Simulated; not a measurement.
What does this script print? It uses the Python package of the program (0.2.0).

The script, `dimer_c2h3n.py`:
```python
'''Binding of a C2H3N dimer at a trial geometry.'''

import dft as az

params = {
    'basis': 'def2-SVP',
    'functional': 'b3lyp',
}

FIRST = [
    ('C', (-0.4856, -0.6224, -0.2445)),
    ('N', (0.4234, -1.0633, 0.3717)),
    ('C', (0.2957, 0.4603, 0.1559)),
    ('H', (-1.3921, -0.6535, -0.8176)),
    ('H', (1.0607, 0.8536, -0.5321)),
    ('H', (0.098, 1.0253, 1.0666)),
]
SECOND = [
    ('C', (3.6321, -0.8591, -0.6278)),
    ('N', (2.8434, -0.1994, -0.0422)),
    ('C', (2.6292, -0.5246, -1.5364)),
    ('H', (4.5236, -1.4419, -0.7573)),
    ('H', (2.7627, 0.3574, -2.1824)),
    ('H', (1.774, -1.1704, -1.7347)),
]

def energy(atoms, ghosts=()):
    molecule = az.Crystal.molecule()
    for symbol, xyz in atoms:
        molecule = molecule.atom(symbol, xyz)
    calc = (
        molecule.calculation()
        .basis(gaussian=params['basis'])
        .functional(params['functional'])
    )
    deck = calc.input()
    if ghosts:
        deck = deck.set(az.key.basis.gaussian.ghost_atoms, [{'symbol': s, 'position_ang': list(xyz)} for s, xyz in ghosts])
    return az.Session.from_dict(deck).plan().execute().report['free_energy_ev']


def main() -> None:
    # monomers in their own basis and in the basis of the dimer
    both = energy(FIRST + SECOND)
    alone = energy(FIRST) + energy(SECOND)
    ghosted = energy(FIRST, SECOND) + energy(SECOND, FIRST)
    print(f'dimer {both:.6f} eV')
    print(f'interaction, uncorrected   {96.485332 * (both - alone):8.3f} kJ/mol')
    print(f'interaction, counterpoise  {96.485332 * (both - ghosted):8.3f} kJ/mol')
    print(f'basis-set superposition    {96.485332 * (alone - ghosted):8.3f} kJ/mol')


if __name__ == '__main__':
    main()
```

Running `python dimer_c2h3n.py` prints:
```text
dimer -7213.890752 eV
interaction, uncorrected     42.313 kJ/mol
interaction, counterpoise    50.423 kJ/mol
basis-set superposition       8.111 kJ/mol
```

Uncorrected it is 42.313 kJ/mol, with the counterpoise correction 50.423 kJ/mol; the difference, 8.11 kJ/mol, is the superposition error. In this basis both values are repulsive.

What to keep in mind:
- Total energies depend on the basis set; only differences at equal settings carry meaning.
- The dimer is a generated trial pose of unrelaxed monomers, not a minimum, so the figure is no binding energy, and the basis set is small.
- b3lyp holds the VWN-RPA fit, as in Gaussian; the form of ORCA and Turbomole is b3lyp5.
- This level lacks the dispersion part of the attraction (electrostatics and induction are there), which can decide the sign where the interaction is weak.
- Wall time of the script: 10 s on 1 thread of Intel(R) Xeon(R) 6975P-C (Granite Rapids) (shared host), peak memory 0.26 GiB.

(Lines on the test bed's own set-up are left out of the output.)
